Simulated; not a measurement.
Job for the program: FCI/cc-pVTZ on CH, 2S+1 = 2, a point of a bond scan (R = 3.034 Å).

Input:
```yaml
crystal:
  periodic: [false, false, false]
  atoms:
    - {symbol: C, position_ang: [-0.00000000, -0.00000000, -0.16050996]}
    - {symbol: H, position_ang: [0.00000000, 0.00000000, 2.87312828]}
basis:
  gaussian:
    orbitals: cc-pVTZ
magnetization: {spin_polarized: false, initial_magnetization: 1}
correlation: {method: fci, electrons: outside_noble_gas}
```

Q: What total energy does the run end on?

A: -38.2830 hartree.

Q: How many basis functions does it have, and what does it roughly cost on one machine?

A: 44 functions; roughly 2.1 core-minutes.
